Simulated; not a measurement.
**Smallest direct gap on the k points sampled of CaB6-type CaB₆ at two levels of theory**

No measured value is used here.

```
level (code)            value (eV)  cell (Å³/atom)
--------------------  ------------  --------------
HSE06                   …           10.10
PBE0                 1.06           10.10
```

### Question
Fill in the missing entry.

### Answer

- HSE06, value (eV): 0.41

Computed values are for a static lattice. Values are at the level's own equilibrium cell. The program's density-functional and Hartree–Fock values are scalar-relativistic unless marked +SOC, with PAW data made under PBE.
